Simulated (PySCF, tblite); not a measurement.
# C₃HNO: protonation, part 3 of 4

tblite 0.8.0 and PySCF 2.14.0. Atoms count from 0. The steps go on from the part before.

## 19. Single point (C₃H₂NO+, N#CCC#[O+]): wB97X-D3(BJ)/def2-TZVP in acetone

Geometry: PBE0-D3(BJ)/def2-SVP.

Job settings and geometry (Å):

```
{"job": {"kind": "sp", "xc": "wB97X", "basis": "def2-TZVP", "d3": "d3bj", "grid": 2, "solvent": "acetone"}, "charge": 1, "multiplicity": 1}
N      2.173527    -0.899770     0.240319
C      1.221471    -0.269882     0.067120
C      0.017783     0.525306    -0.149769
C     -1.163805    -0.278959     0.077509
O     -2.072960    -0.896344     0.253009
H     -0.048574     1.393510     0.542663
H     -0.054264     0.915713    -1.188959
```

The program printed:

```text
final grid: 66568 points
cycle   1  E = -245.4010567538  dE = -2.935e-03  |g| = 1.096e-01  |ddm| = 2.103e-01
cycle   2  E = -245.3990514833  dE =  2.005e-03  |g| = 1.514e-01  |ddm| = 1.529e-01
cycle   3  E = -245.4034765595  dE = -4.425e-03  |g| = 9.494e-03  |ddm| = 7.305e-02
cycle   4  E = -245.4035032058  dE = -2.665e-05  |g| = 6.224e-03  |ddm| = 2.365e-02
cycle   5  E = -245.4035110849  dE = -7.879e-06  |g| = 1.554e-03  |ddm| = 1.172e-02
cycle   6  E = -245.4035116611  dE = -5.762e-07  |g| = 2.260e-04  |ddm| = 3.394e-03
cycle   7  E = -245.4035116817  dE = -2.063e-08  |g| = 4.871e-05  |ddm| = 1.302e-03
cycle   8  E = -245.4035116833  dE = -1.554e-09  |g| = 1.231e-05  |ddm| = 3.225e-04
converged SCF energy = -245.4035116833
```

Wall time 4.7 s (1 thread of Arm Neoverse V1, shared host); peak memory 0.62 GiB.

## 20. Relaxing the molecule with GFN2-xTB

This step treats C₃H₂NO+, `N#CC=C=[OH+]`.

Job settings and geometry (Å):

```
{"job": {"kind": "relax", "xc": "GFN2-xTB", "basis": "xTB"}, "charge": 1, "multiplicity": 1}
N      2.291900    -0.678600     0.019400
C      1.218300    -0.171000     0.093300
C     -0.025600     0.422800     0.235000
C     -1.168800    -0.233300    -0.007400
O     -2.154500    -0.818700    -0.157700
H     -0.151600     1.483400     0.498200
H     -3.020600    -1.272800    -0.272900
```

The program printed:

```text
step      E/eV     max force
  0    -375.34462    6.649
  1    -373.71884   24.100
  2    -375.52456    4.874
  3    -374.83098   16.786
  4    -375.70124    1.011
  5    -375.71669    0.660
  6    -375.72527    0.406
  7    -375.73139    0.468
  8    -375.73885    0.363
  9    -375.75046    0.536
 10    -375.75410    2.499
 11    -375.79101    0.973
 12    -375.82502    1.066
 13    -375.62113    3.446
 14    -375.88294    0.933
 15    -375.91322    0.844
 16    -375.95098    1.418
 17    -375.98978    1.041
 18    -376.02308    0.886
 19    -376.09721    0.697
 20    -376.13821    0.804
 21    -376.17096    0.484
 22    -376.18038    0.281
 23    -376.18632    0.255
 24    -376.19306    0.248
 25    -376.19745    0.222
 26    -376.20044    0.184
 27    -376.20227    0.189
 28    -376.20341    0.134
 29    -376.20429    0.112
 30    -376.20499    0.098
 31    -376.20545    0.088
 32    -376.20569    0.052
 33    -376.20584    0.046
 34    -376.20598    0.050
 35    -376.20614    0.063
 36    -376.20626    0.052
 37    -376.20632    0.029
 38    -376.20636    0.020
 39    -376.20639    0.023
 40    -376.20643    0.020
 41    -376.20645    0.012
 42    -376.20647    0.015
 43    -376.20649    0.025
 44    -376.20652    0.038
 45    -376.20659    0.043
 46    -376.20665    0.029
 47    -376.20669    0.018
 48    -376.20670    0.014
 49    -376.20671    0.011
 50    -376.20671    0.008
```

Along the way: (not every step is listed) (the energy doesn't fall at every step)

```
step  energy from step 0 (eV)  largest force (eV/Å)
   0                   0.0000                6.6488
   1                   1.6258               24.1001
   2                  -0.1799                4.8738
   3                   0.5136               16.7861
   4                  -0.3566                1.0108
   5                  -0.3721                0.6603
   6                  -0.3807                0.4063
   7                  -0.3868                0.4684
   8                  -0.3942                0.3627
  11                  -0.4464                0.9726
  14                  -0.5383                0.9331
  17                  -0.6452                1.0405
  20                  -0.7936                0.8036
  23                  -0.8417                0.2552
  26                  -0.8558                0.1840
  29                  -0.8597                0.1119
  32                  -0.8611                0.0524
  35                  -0.8615                0.0626
  38                  -0.8617                0.0195
  41                  -0.8618                0.0122
  44                  -0.8619                0.0377
  45                  -0.8620                0.0426
  46                  -0.8620                0.0294
  47                  -0.8621                0.0184
  48                  -0.8621                0.0145
  49                  -0.8621                0.0108
  50                  -0.8621                0.0078
```

Close pairs (by a distance rule), those that changed most:

```
 bond  before (Å)  after (Å)  change (Å)
C2–C3       1.340      1.274      -0.066
N0–C1       1.190      1.136      -0.054
C3–O4       1.156      1.210      +0.054
C1–C2       1.386      1.435      +0.049
C2–H5       1.100      1.091      -0.009
O4–H6       0.985      0.987      +0.002
```

The next job starts from the end point, and lists it.

## 21. Harmonic vibrations with GFN2-xTB

Job settings and geometry (Å):

```
{"job": {"kind": "ir", "xc": "GFN2-xTB", "basis": "xTB"}, "charge": 1, "multiplicity": 1}
N      2.220656    -0.654607     0.062501
C      1.179804    -0.202718     0.118291
C     -0.120677     0.396225     0.208891
C     -1.205398    -0.197228    -0.098633
O     -2.207243    -0.737385    -0.509026
H     -0.082414     1.423922     0.572884
H     -2.795667    -1.296447     0.052835
```

The program printed:

```text
mode    cm-1     km/mol
  1     127.6      5.17
  2     344.5     45.56
  3     378.4     13.55
  4     380.1     20.08
  5     560.5      8.25
  6     611.9    115.67
  7     763.3    148.31
  8     898.0      6.54
  9     960.0     56.70
 10     986.8    486.80
 11    1297.0     40.83
 12    2127.4    960.46
 13    2399.8     77.43
 14    2940.3    213.99
 15    3117.0    334.46
ZPE 107.021  H(298)-E 122.936  G(298)-E 34.027 kJ/mol  S 298.20 J/(mol K)
```

Which atoms move in the most intense modes:

```
cm⁻¹  km/mol                      atoms
 612   115.7  H6 35 %, C2 25 %, C1 24 %
 763   148.3           H5 50 %, H6 36 %
 960    56.7                    H5 82 %
 987   486.8           H6 75 %, O4 13 %
2127   960.5  C3 69 %, C2 18 %, O4 11 %
2400    77.4           C1 58 %, N0 40 %
2940   214.0                    H5 92 %
3117   334.5                    H6 94 %
```

## 22. Relaxing the molecule at PBE0-D3(BJ)/def2-SVP

This step treats C₃H₂NO+, `N#CC=C=[OH+]`.

Settings changed since step 21:

```diff
@@ -1,2 +1,2 @@
-{"job": {"kind": "ir", "xc": "GFN2-xTB", "basis": "xTB"}, "charge": 1, "multiplicity": 1}
+{"job": {"xc": "PBE0", "basis": "def2-SVP", "d3": "d3bj", "grid": 1, "kind": "geom"}, "charge": 1, "multiplicity": 1}
 N      2.220656    -0.654607     0.062501
```

The program printed:

```text
step   0  E = -244.59889730  max force = 0.057341
step   1  E = -244.60305783  max force = 0.012230
step   2  E = -244.60334294  max force = 0.001015
step   3  E = -244.60334889  max force = 0.000164
optimisation converged
```

It took 6.8 s on 1 thread of Arm Neoverse V1, shared host.

Relaxation path:

```
step  energy from step 0 (eV)  largest force component (eV/Å)
   0                   0.0000                          2.9486
   1                  -0.1132                          0.6289
   2                  -0.1210                          0.0522
   3                  -0.1211                          0.0084
```

Close pairs (by a distance rule), those that changed most:

```
 bond  before (Å)  after (Å)  change (Å)
C2–C3       1.274      1.297      +0.023
N0–C1       1.136      1.158      +0.021
C2–H5       1.091      1.110      +0.019
C1–C2       1.435      1.422      -0.013
O4–H6       0.987      0.992      +0.005
C3–O4       1.210      1.215      +0.005
```

The final coordinates are the input of the step that follows.

```
                         at the end point                 value
  point group (found at 0.08 Å tolerance)                    C1
rotational constants (GHz, main isotopes)  30.555, 2.576, 2.391
```

## 23. Harmonic vibrations (C₃H₂NO+, N#CC=C=[OH+]): PBE0-D3(BJ)/def2-SVP

Job settings and geometry (Å):

```
{"job": {"xc": "PBE0", "basis": "def2-SVP", "d3": "d3bj", "grid": 2, "kind": "hessian"}, "charge": 1, "multiplicity": 1}
N      2.261690    -0.703522     0.059284
C      1.207084    -0.229390     0.114062
C     -0.077954     0.374762     0.190754
C     -1.189116    -0.220474    -0.112989
O     -2.231426    -0.690972    -0.522539
H     -0.190485     1.414980     0.560162
H     -2.784305    -1.211622     0.115692
```

The program printed:

```text
coarse grid: 6648 points
cycle   1  E = -244.4142163145  dE =  1.333e+00  |g| = 7.079e-01  |ddm| = 3.159e+00
cycle   2  E = -240.9535754091  dE =  3.461e+00  |g| = 2.882e+00  |ddm| = 3.295e+00
cycle   3  E = -244.5045910057  dE = -3.551e+00  |g| = 5.097e-01  |ddm| = 3.137e+00
cycle   4  E = -244.5597780767  dE = -5.519e-02  |g| = 1.536e-01  |ddm| = 4.094e-01
cycle   5  E = -244.5643872828  dE = -4.609e-03  |g| = 6.892e-02  |ddm| = 1.784e-01
cycle   6  E = -244.5654918934  dE = -1.105e-03  |g| = 1.338e-02  |ddm| = 7.190e-02
cycle   7  E = -244.5655305493  dE = -3.866e-05  |g| = 2.357e-03  |ddm| = 1.114e-02
cycle   8  E = -244.5655308159  dE = -2.666e-07  |g| = 2.268e-03  |ddm| = 4.066e-03
final grid: 66568 points
cycle   9  E = -244.6033437838  dE = -4.721e-06  |g| = 7.442e-03  |ddm| = 1.685e-02
cycle  10  E = -244.6033152533  dE =  2.853e-05  |g| = 1.394e-02  |ddm| = 1.419e-02
cycle  11  E = -244.6033540606  dE = -3.881e-05  |g| = 2.130e-03  |ddm| = 9.576e-03
cycle  12  E = -244.6033550778  dE = -1.017e-06  |g| = 3.903e-04  |ddm| = 1.630e-03
cycle  13  E = -244.6033551085  dE = -3.069e-08  |g| = 5.929e-05  |ddm| = 3.454e-04
cycle  14  E = -244.6033551089  dE = -4.391e-10  |g| = 3.994e-05  |ddm| = 8.720e-05
cycle  15  E = -244.6033551093  dE = -4.249e-10  |g| = 8.071e-06  |ddm| = 4.477e-05
cycle  16  E = -244.6033551093  dE = -1.734e-11  |g| = 7.640e-07  |ddm| = 9.463e-06
converged SCF energy = -244.6033551093

mode    cm-1
  1     113.3
  2     312.5
  3     342.9
  4     366.8
  5     622.2
  6     659.8
  7     830.1
  8     950.8
  9    1065.4
 10    1125.0
 11    1381.3
 12    2169.8
 13    2417.6
 14    3071.3
 15    3501.5
ZPE 113.228  H(298)-E 129.126  G(298)-E 40.004 kJ/mol  S 298.92 J/(mol K)
```

Run time: 47 s. Hardware: 1 thread of Arm Neoverse V1, shared host; peak memory 1.2 GiB.

Zero-point energy 113.23 kJ/mol (xTB gave 107.02).

## 24. Single point (C3H2NO+, N#CC=C=[OH+]): wB97X-D3(BJ)/def2-TZVP

Geometry: PBE0-D3(BJ)/def2-SVP.

Settings changed since step 23:

```diff
@@ -1,2 +1,2 @@
-{"job": {"xc": "PBE0", "basis": "def2-SVP", "d3": "d3bj", "grid": 2, "kind": "hessian"}, "charge": 1, "multiplicity": 1}
+{"job": {"kind": "sp", "xc": "wB97X", "basis": "def2-TZVP", "d3": "d3bj", "grid": 2}, "charge": 1, "multiplicity": 1}
 N      2.261690    -0.703522     0.059284
```

The program printed:

```text
coarse grid: 6648 points
cycle   1  E = -245.0313885991  dE =  1.494e+00  |g| = 8.239e-01  |ddm| = 2.342e+00
cycle   2  E = -244.8411878283  dE =  1.902e-01  |g| = 1.324e+00  |ddm| = 1.498e+00
cycle   3  E = -245.2317868625  dE = -3.906e-01  |g| = 1.220e-01  |ddm| = 1.016e+00
cycle   4  E = -245.2345229838  dE = -2.736e-03  |g| = 9.429e-02  |ddm| = 1.398e-01
cycle   5  E = -245.2365642272  dE = -2.041e-03  |g| = 2.415e-02  |ddm| = 7.288e-02
cycle   6  E = -245.2367655456  dE = -2.013e-04  |g| = 6.715e-03  |ddm| = 2.847e-02
cycle   7  E = -245.2368018974  dE = -3.635e-05  |g| = 2.411e-03  |ddm| = 1.747e-02
cycle   8  E = -245.2368038986  dE = -2.001e-06  |g| = 1.100e-03  |ddm| = 3.013e-03
final grid: 66568 points
cycle   9  E = -245.2267677073  dE = -2.800e-05  |g| = 2.532e-03  |ddm| = 5.137e-02
cycle  10  E = -245.2267679059  dE = -1.986e-07  |g| = 2.435e-03  |ddm| = 3.496e-03
cycle  11  E = -245.2267688527  dE = -9.468e-07  |g| = 3.532e-04  |ddm| = 1.087e-03
cycle  12  E = -245.2267688905  dE = -3.778e-08  |g| = 7.825e-05  |ddm| = 3.477e-04
cycle  13  E = -245.2267688939  dE = -3.442e-09  |g| = 5.716e-05  |ddm| = 1.249e-04
converged SCF energy = -245.2267688939
```

It took 4.4 s on 1 thread of Arm Neoverse V1, shared host; peak memory 0.61 GiB.

## 25. Single point (C3H2NO+, N#CC=C=[OH+]): wB97X-D3(BJ)/def2-TZVP in acetone

Geometry: PBE0-D3(BJ)/def2-SVP.

Settings changed since step 24:

```diff
@@ -1,2 +1,2 @@
-{"job": {"kind": "sp", "xc": "wB97X", "basis": "def2-TZVP", "d3": "d3bj", "grid": 2}, "charge": 1, "multiplicity": 1}
+{"job": {"kind": "sp", "xc": "wB97X", "basis": "def2-TZVP", "d3": "d3bj", "grid": 2, "solvent": "acetone"}, "charge": 1, "multiplicity": 1}
 N      2.261690    -0.703522     0.059284
```

The program printed:

```text
final grid: 66568 points
cycle   1  E = -245.3453005727  dE = -4.245e-03  |g| = 9.640e-02  |ddm| = 2.526e-01
cycle   2  E = -245.3445333196  dE =  7.673e-04  |g| = 1.180e-01  |ddm| = 1.418e-01
cycle   3  E = -245.3473437708  dE = -2.810e-03  |g| = 1.368e-02  |ddm| = 6.385e-02
cycle   4  E = -245.3474056109  dE = -6.184e-05  |g| = 6.930e-03  |ddm| = 2.508e-02
cycle   5  E = -245.3474222287  dE = -1.662e-05  |g| = 9.580e-04  |ddm| = 1.731e-02
cycle   6  E = -245.3474228088  dE = -5.801e-07  |g| = 5.436e-04  |ddm| = 3.412e-03
cycle   7  E = -245.3474229536  dE = -1.447e-07  |g| = 2.759e-04  |ddm| = 1.284e-03
cycle   8  E = -245.3474229912  dE = -3.770e-08  |g| = 7.940e-05  |ddm| = 5.210e-04
cycle   9  E = -245.3474229959  dE = -4.616e-09  |g| = 2.420e-05  |ddm| = 1.622e-04
converged SCF energy = -245.3474229959
```

It took 4.8 s on 1 thread of Arm Neoverse V1, shared host; peak memory 0.64 GiB.

## 26. Protonation: wB97X-D3(BJ)/def2-TZVP

This step combines the energies above: geometries from PBE0-D3(BJ)/def2-SVP, zero-point and thermal terms from PBE0-D3(BJ)/def2-SVP.

Job settings and geometry (Å):

```
{"job": {"kind": "pa", "geom": {"xc": "PBE0", "basis": "def2-SVP", "d3": "d3bj", "grid": 1}, "hess": 1, "level": {"xc": "wB97X", "basis": "def2-TZVP", "d3": "d3bj", "solvents": ["acetone"]}}, "charge": 0, "multiplicity": 1}
N      2.275668    -0.672530     0.024638
C      1.228991    -0.179642     0.116274
C     -0.043015     0.430419     0.231817
C     -1.166261    -0.247967     0.013156
O     -2.151325    -0.814815    -0.169059
H     -0.140640     1.485106     0.506942
```

Output (the driver's rows laid out field by field):

```text
protonation site by site, wB97X-D3(BJ)/def2-TZVP // PBE0-D3(BJ)/def2-SVP

row 1
  formula                 C3H2NO
  charge                  1
  multiplicity            1
  smiles                  [NH+]#CC=C=O
  kept                    yes
  pieces                  1
  point_group             Cs
  atom                    0
  element                 N
  electronic              827.81
  enthalpy                803.76
  free_energy             773.19
  solution                acetone 998.34
  share_gas               1.0
  share_solution          acetone 1.0

row 2
  formula                 C3H2NO
  charge                  1
  multiplicity            1
  smiles                  N#CCC#[O+]
  kept                    yes
  pieces                  1
  point_group             Cs
  atom                    2
  element                 C
  electronic              743.28
  enthalpy                718.08
  free_energy             687.43
  solution                acetone 968.99
  share_gas               9.451e-16
  share_solution          acetone 7.213e-06

row 3
  formula                 C3H2NO
  charge                  1
  multiplicity            1
  smiles                  N#CC=C=[OH+]
  kept                    yes
  pieces                  1
  point_group             C1
  atom                    4
  element                 O
  electronic              589.31
  enthalpy                566.16
  free_energy             536.07
  solution                acetone 824.33
  share_gas               2.873e-42
  share_solution          acetone 3.272e-31
```

Run time: 4.2 min. Hardware: 1 thread of Arm Neoverse V1, shared host; peak memory 0.64 GiB.

Energy given off on adding a proton (kJ/mol, gas phase, 298 K for the thermal columns):

```
site       product  electronic  enthalpy  free energy
  N0  [NH+]#CC=C=O       827.8     803.8        773.2
  C2    N#CCC#[O+]       743.3     718.1        687.4
  O4  N#CC=C=[OH+]       589.3     566.2        536.1
```

Free energies in a continuum (kJ/mol, same sign; the bare proton is left unsolvated, so these are no solution acidities or basicities): acetone: N0 998.3, C2 969.0, O4 824.3.

[end of part 3 of 4]
